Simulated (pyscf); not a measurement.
A first-order saddle from PySCF, ωB97X-D3(BJ)/def2-SVP:

```xyz
7

As    -0.0522     1.7682     0.5235
Si    -0.2628    -0.2363    -0.3621
H      1.0687     1.1144     1.3354
H     -1.7727    -0.5621    -0.9027
H      0.3783    -1.0881    -1.4039
H     -0.6821    -1.5106     0.5500
H     -1.5228    -1.2643    -0.1511
```
Charge 0, spin multiplicity 1.

Surface: singlet, charge 0. Lowest wavenumbers (cm⁻¹): 1461i, 190, 362, 426, 460.

What reaction is this the transition state of?

`[SiH2]=[AsH]` + `[H][H]` ⇌ `[SiH2]=[AsH]` + `[H][H]`, a four-centre exchange read from left to right: H–Si, H–H broken and H–Si, H–H formed. At ωB97M-D3(BJ)/def2-TZVP it lies +171.2 kJ/mol from the left side and +171.2 kJ/mol from the right (each side as separated species at their lowest minima found). At the saddle there is also a short H–Si contact that neither side keeps. The same reactants have a lower exit, to H₃Si–AsH₂ (barrier +115.2 kJ/mol at ωB97M-D3(BJ)/def2-TZVP, against +171.2 kJ/mol here). This is the saddle that the search found; another between the same sides may lie lower. Elements up to Kr have no core potential and no relativistic terms here.
